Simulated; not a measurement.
Two isomers of C5H8: A = `C=CC(=C)C`, B = `C=C/C=C\C`.

Isolated molecules relaxed with PBE0-D4/def2-TZVP; ΔE leaves out vibrations. CCSD(T)/CBS adds triple-zeta CCSD(T) − MP2 to the extrapolated MP2 energy (def2 sets, frozen cores). Functionals use def2-TZVPP. B3LYP here is the variant with VWN-RPA as its local correlation; programs differ in this. One conformer a species, not always the lowest.

(1) Which is lower in electronic energy at CCSD(T)/CBS, and by how much? (Best estimate.)

(2) Give E(B) − E(A) in kJ/mol with r2SCAN-D4, MP2/def2-TZVPP, LDA (SPW92), PBE0-D4, PBE-D4, ωB97M-V, B3LYP-D4. (An estimate is asked.)

(3) Does the order hold for the free energy at 298.15 K (harmonic terms from PBE0-D4)? (An estimate is asked.)

Largest T1 diagnostic: 0.011.

## Answers

(1) Computed: A, by 7.0 kJ/mol.

(2) The calculation gave: r2SCAN-D4 4.5, MP2/def2-TZVPP 7.9, LDA (SPW92) 4.5, PBE0-D4 3.8, PBE-D4 2.7, ωB97M-V 6.6, B3LYP-D4 3.9. None reverses the order clearly.

(3) The calculation gave: Yes: G(B) − G(A) = +5.3 kJ/mol, for one conformer each.

From BLYP to BHLYP (50 % exact exchange), in def2-TZVPP and without D4, E(B) − E(A) moves by +3.4 kJ/mol. Leaving LDA and LC-ωPBE aside and taking each functional with its dispersion term where it has one, the values spread over 3.9 kJ/mol, from PBE-D4 to ωB97M-V. LDA lies +3.5 kJ/mol from PBE without D4.

Wall-clock times of runs on species here (13 atoms): LC-wPBE/def2-TZVPP single point (2 runs), 2.2 to 2.5 s each; B3LYP-D4/def2-TZVPP single point (2 runs), 3.8 to 4.6 s each; wB97M-V/def2-TZVPP single point (2 runs), 9 to 11 s each; CCSD(T)/def2-TZVPP single point (2 runs), 2.5 to 2.9 min each. They ran on 4 threads of Arm Neoverse V1 or Arm Neoverse V2. The hosts were shared, so the times are rough. The program was a development build.
